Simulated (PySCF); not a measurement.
# C2H2S (ethenethione): levels of theory compared

We compute a comparison of 6 runs (HF/STO-3G, HF/3-21G, BHLYP/def2-TZVP, CAM-B3LYP/def2-TZVP, TPSS/def2-TZVP, r2SCAN/def2-TZVP) of C2H2S (ethenethione). 

Program for the calculation: PySCF 2.14.0.

2 further runs of the same task are left out: 2 set aside as unsound or not needed.

## (1) The molecule

C2H2S has 5 atoms, charge 0, and is taken as a singlet. As SMILES, `C=C=S`. The C1–H5 distance was set to 1.625 Å, away from the relaxed value. At this shape a bond of the SMILES string is far longer than usual.

Bond lengths: C1–C2 1.303 Å, C2–S3 1.551 Å, C1–H4 1.084 Å. Angles: C1–C2–S3 180.0°, C2–C1–H4 120.5°. A long bond or contact: C1–H5 1.625 Å.

## (2) The energy at HF/STO-3G (run 1)

job.py

```python
from pyscf import gto, scf

mol = gto.M(
    atom='''
C      0.907507     0.204540    -0.561678
C     -1.301205     1.209213    -0.981367
S     -3.930097     2.404843    -1.480727
H      2.517081     0.706981    -1.723746
H      1.292894    -1.822679     1.713736
''',
    charge=0,
    unit='bohr',
    verbose=4,
    max_memory=1860,
    basis='sto-3g',
)

mf = scf.RHF(mol)
mf.conv_tol = 1e-10
mf.kernel()
if not mf.converged:
    mf = mf.newton().run(mf.mo_coeff, mf.mo_occ)

etot = mf.e_tot
print(f'total energy: {etot:.8f} hartree')
```

Launch:

```sh
$ OMP_NUM_THREADS=1 python job.py
```

Standard output:

```text
PySCF version 2.14.0

[INPUT] num. atoms = 5
[INPUT] num. electrons = 30
[INPUT] charge = 0
[INPUT] spin (= nelec alpha-beta = 2S) = 0
[INPUT] symmetry False subgroup None
[INPUT] Mole.unit = bohr
[INPUT] Symbol           X                Y                Z      unit          X                Y                Z       unit  Magmom
[INPUT]  1 C      0.480232023150   0.108237906722  -0.297227197475 AA    0.907507000000   0.204540000000  -0.561678000000 Bohr   0.0
[INPUT]  2 C     -0.688568032735   0.639887962748  -0.519317051949 AA   -1.301205000000   1.209213000000  -0.981367000000 Bohr   0.0
[INPUT]  3 S     -2.079717769105   1.272588111440  -0.783566983994 AA   -3.930097000000   2.404843000000  -1.480727000000 Bohr   0.0
[INPUT]  4 H      1.331981903240   0.374118233753  -0.912167100615 AA    2.517081000000   0.706981000000  -1.723746000000 Bohr   0.0
[INPUT]  5 H      0.684170040935  -0.964520189622   0.906870036733 AA    1.292894000000  -1.822679000000   1.713736000000 Bohr   0.0

nuclear repulsion = 77.6068713733286
number of shells = 13
number of NR pGTOs = 63
number of NR cGTOs = 21
basis = sto-3g
ecp = {}

******** <class 'pyscf.scf.hf.RHF'> ********
method = RHF
initial guess = minao
damping factor = 0
level_shift factor = 0
DIIS = <class 'pyscf.scf.diis.CDIIS'>
diis_start_cycle = 1
diis_space = 8
diis_damp = 0
SCF conv_tol = 1e-10
SCF conv_tol_grad = None
SCF max_cycles = 50
direct_scf = True
direct_scf_tol = 1e-13
Set gradient conv threshold to 1e-05
Initial guess from minao.
init E= -469.066203017316
  HOMO = -0.138055972522189  LUMO = 0.0300843816831644  gap/eV = 4.57533
cycle= 1 E= -468.860683242569  delta_E= 0.206  |g|= 0.384  |ddm|= 3.13
  HOMO = -0.175165129216931  LUMO = 0.14964396590699  gap/eV = 8.83851
cycle= 2 E= -468.899250636216  delta_E= -0.0386  |g|= 0.273  |ddm|= 0.98
  HOMO = -0.204836508887974  LUMO = 0.179592922248953  gap/eV = 10.46086
cycle= 3 E= -468.924754498208  delta_E= -0.0255  |g|= 0.0397  |ddm|= 0.416
  HOMO = -0.22025655798056  LUMO = 0.179718668845939  gap/eV = 10.88388
cycle= 4 E= -468.92581946401  delta_E= -0.00106  |g|= 0.0103  |ddm|= 0.0963
  HOMO = -0.218967598483785  LUMO = 0.18021266643811  gap/eV = 10.86225
cycle= 5 E= -468.925934697168  delta_E= -0.000115  |g|= 0.00619  |ddm|= 0.0336
  HOMO = -0.218846806155535  LUMO = 0.180750635603287  gap/eV = 10.87360
cycle= 6 E= -468.925967641254  delta_E= -3.29e-05  |g|= 0.00235  |ddm|= 0.0175
  HOMO = -0.219687077005903  LUMO = 0.180862994931022  gap/eV = 10.89952
cycle= 7 E= -468.925974731327  delta_E= -7.09e-06  |g|= 0.000507  |ddm|= 0.012
  HOMO = -0.219730715324925  LUMO = 0.18084261842642  gap/eV = 10.90016
cycle= 8 E= -468.925974924629  delta_E= -1.93e-07  |g|= 7.19e-05  |ddm|= 0.00189
  HOMO = -0.219734160427199  LUMO = 0.180843136870051  gap/eV = 10.90026
cycle= 9 E= -468.925974929098  delta_E= -4.47e-09  |g|= 1.6e-05  |ddm|= 0.000293
  HOMO = -0.219738033783031  LUMO = 0.1808423176461  gap/eV = 10.90035
cycle= 10 E= -468.925974929282  delta_E= -1.83e-10  |g|= 3.2e-06  |ddm|= 5.04e-05
  HOMO = -0.219738429667707  LUMO = 0.180841943183258  gap/eV = 10.90035
cycle= 11 E= -468.925974929289  delta_E= -7.73e-12  |g|= 6.97e-07  |ddm|= 8.45e-06
  HOMO = -0.219738467418859  LUMO = 0.180841880341852  gap/eV = 10.90035
Extra cycle  E= -468.925974929291  delta_E= -1.25e-12  |g|= 2.99e-07  |ddm|= 1.3e-06
converged SCF energy = -468.925974929291
total energy: -468.92597493 hartree
```

It took 0.54 s on 1 thread of Arm Neoverse V2, shared host; peak memory 0.1 GiB.

## (3) The energy at HF/3-21G (run 2)

input.py

```python
from pyscf import gto, scf

mol = gto.Mole()
mol.atom = '''
C    0.480232   0.108238  -0.297227
C   -0.688568   0.639888  -0.519317
S   -2.079718   1.272588  -0.783567
H    1.331982   0.374118  -0.912167
H    0.684170  -0.964520   0.906870
'''
mol.max_memory = 1860
mol.verbose = 4
mol.basis = '3-21g'
mol.charge = 0
mol.spin = 0
mol.build()

hf = scf.RHF(mol)
hf.conv_tol = 1e-10
hf.kernel()
if not hf.converged:
    hf = hf.newton().run(hf.mo_coeff, hf.mo_occ)

etot = hf.e_tot
print(f'total energy: {etot:.8f} hartree')
```

Launch:

```sh
$ OMP_NUM_THREADS=1 python input.py
```

Standard output:

```text
PySCF version 2.14.0

[INPUT] num. atoms = 5
[INPUT] num. electrons = 30
[INPUT] charge = 0
[INPUT] spin (= nelec alpha-beta = 2S) = 0
[INPUT] symmetry False subgroup None
[INPUT] Mole.unit = angstrom
[INPUT] Symbol           X                Y                Z      unit          X                Y                Z       unit  Magmom
[INPUT]  1 C      0.480232000000   0.108238000000  -0.297227000000 AA    0.907506956252   0.204540176271  -0.561677626826 Bohr   0.0
[INPUT]  2 C     -0.688568000000   0.639888000000  -0.519317000000 AA   -1.301204938140   1.209213070396  -0.981366901831 Bohr   0.0
[INPUT]  3 S     -2.079718000000   1.272588000000  -0.783567000000 AA   -3.930097436328   2.404842789408  -1.480727030247 Bohr   0.0
[INPUT]  4 H      1.331982000000   0.374118000000  -0.912167000000 AA    2.517081182850   0.706980558270  -1.723745809866 Bohr   0.0
[INPUT]  5 H      0.684170000000  -0.964520000000   0.906870000000 AA    1.292893922644  -1.822678641665   1.713735930584 Bohr   0.0

nuclear repulsion = 77.6068670369672
number of shells = 21
number of NR pGTOs = 63
number of NR cGTOs = 35
basis = 3-21g
ecp = {}

******** <class 'pyscf.scf.hf.RHF'> ********
method = RHF
initial guess = minao
damping factor = 0
level_shift factor = 0
DIIS = <class 'pyscf.scf.diis.CDIIS'>
diis_start_cycle = 1
diis_space = 8
diis_damp = 0
SCF conv_tol = 1e-10
SCF conv_tol_grad = None
SCF max_cycles = 50
direct_scf = True
direct_scf_tol = 1e-13
Set gradient conv threshold to 1e-05
[... 1 set-up line as earlier in the session ...]
init E= -471.947598457514
  HOMO = -0.200232878482561  LUMO = -0.0478200732352547  gap/eV = 4.14736
cycle= 1 E= -471.819834116108  delta_E= 0.128  |g|= 0.394  |ddm|= 2.45
  HOMO = -0.324128468865737  LUMO = -0.0156049885131637  gap/eV = 8.39535
cycle= 2 E= -471.85787136615  delta_E= -0.038  |g|= 0.286  |ddm|= 1.08
  HOMO = -0.324302510230725  LUMO = 0.0225714740829379  gap/eV = 9.43892
cycle= 3 E= -471.88111015999  delta_E= -0.0232  |g|= 0.0444  |ddm|= 0.337
  HOMO = -0.326882115850752  LUMO = 0.0307621886930693  gap/eV = 9.73200
cycle= 4 E= -471.882356694933  delta_E= -0.00125  |g|= 0.0097  |ddm|= 0.148
  HOMO = -0.328155246633817  LUMO = 0.0300328858367782  gap/eV = 9.74680
cycle= 5 E= -471.882448089535  delta_E= -9.14e-05  |g|= 0.00609  |ddm|= 0.0266
  HOMO = -0.328573425109601  LUMO = 0.0301111781278902  gap/eV = 9.76031
cycle= 6 E= -471.88247372842  delta_E= -2.56e-05  |g|= 0.00218  |ddm|= 0.0117
  HOMO = -0.328519075475729  LUMO = 0.030562334149298  gap/eV = 9.77110
cycle= 7 E= -471.882480840399  delta_E= -7.11e-06  |g|= 0.000645  |ddm|= 0.00938
  HOMO = -0.328627464897729  LUMO = 0.0305539358181872  gap/eV = 9.77382
cycle= 8 E= -471.882481250722  delta_E= -4.1e-07  |g|= 0.000179  |ddm|= 0.00244
  HOMO = -0.328598030395773  LUMO = 0.0305594496858448  gap/eV = 9.77317
cycle= 9 E= -471.882481278071  delta_E= -2.73e-08  |g|= 5.41e-05  |ddm|= 0.000696
  HOMO = -0.328606642690162  LUMO = 0.0305568845011832  gap/eV = 9.77334
cycle= 10 E= -471.882481280227  delta_E= -2.16e-09  |g|= 1.09e-05  |ddm|= 0.000242
  HOMO = -0.328607756347559  LUMO = 0.0305570605814875  gap/eV = 9.77337
cycle= 11 E= -471.882481280322  delta_E= -9.47e-11  |g|= 4.4e-06  |ddm|= 3.05e-05
  HOMO = -0.328607979780173  LUMO = 0.030557396150225  gap/eV = 9.77339
Extra cycle  E= -471.882481280334  delta_E= -1.24e-11  |g|= 2.35e-06  |ddm|= 1.02e-05
converged SCF energy = -471.882481280334
total energy: -471.88248128 hartree
```

It took 0.52 s on 1 thread of Arm Neoverse V2, shared host; peak memory 0.1 GiB.

Runs 3 to 5 aren't shown in full; the table further down has their settings and results.

## (4) The energy at r2SCAN/def2-TZVP (run 6)

input.py

```python
from pyscf import gto, dft

system = gto.M(
    atom='''
C    0.480232   0.108238  -0.297227
C   -0.688568   0.639888  -0.519317
S   -2.079718   1.272588  -0.783567
H    1.331982   0.374118  -0.912167
H    0.684170  -0.964520   0.906870
''',
    basis='def2-tzvp',
    max_memory=1860,
    verbose=3,
    spin=0,
)

mf = dft.RKS(system, xc='r2scan')
mf.conv_tol = 1e-10
mf.grids.level = 5
mf.kernel()
if not mf.converged:
    mf = mf.newton().run(mf.mo_coeff, mf.mo_occ)

energy = mf.e_tot
print('E(%s) = %.9f' % ('R2SCAN', energy))
```

Launch:

```sh
$ OMP_NUM_THREADS=1 python input.py
```

Standard output:

```text
converged SCF energy = -475.445536850486
E(R2SCAN) = -475.445536850
```

Wall time 35 s (1 thread of Arm Neoverse V2, shared host); peak memory 0.62 GiB.

## (5) All runs side by side

| run | level | integration grid | energy (Eh) | dipole moment (D) | HOMO energy (eV) | LUMO energy (eV) | wall time |
| --- | --- | --- | --- | --- | --- | --- | --- |
| 1 | HF/STO-3G | – | -468.925975 | 0.49 | -5.98 | 4.92 | 0.54 s |
| 2 | HF/3-21G | – | -471.882481 | 2.12 | -8.94 | 0.83 | 0.52 s |
| 3 | BHLYP/def2-TZVP | 5 | -475.456048 | 1.13 | -7.56 | -1.87 | 17 s |
| 4 | CAM-B3LYP/def2-TZVP | 5 | -475.477993 | 1.06 | -7.85 | -1.76 | 26 s |
| 5 | TPSS/def2-TZVP | 5 | -475.563119 | 0.97 | -5.60 | -3.63 | 35 s |
| 6 | r2SCAN/def2-TZVP | 5 | -475.445537 | 1.03 | -5.75 | -3.63 | 35 s |

## (6) Summary of results

```
            quantity          value
 run 6: total energy  -475.44554 Eh
run 6: dipole moment         1.03 D
  run 6: HOMO energy       -5.75 eV
  run 6: LUMO energy       -3.63 eV
run 6: HOMO–LUMO gap        2.11 eV
```

In words: The dipole moment (its size) runs from 0.49 D (HF/STO-3G) to 2.12 D (HF/3-21G). The HOMO–LUMO gap runs from 1.97 eV (TPSS/def2-TZVP) to 10.90 eV (HF/STO-3G). The two ends differ in method and basis. Totals of different functionals can't be ranked against each other. In run 1 the basis is minimal, so the values are rough. All runs together took 1.9 min, the longest 35 s.
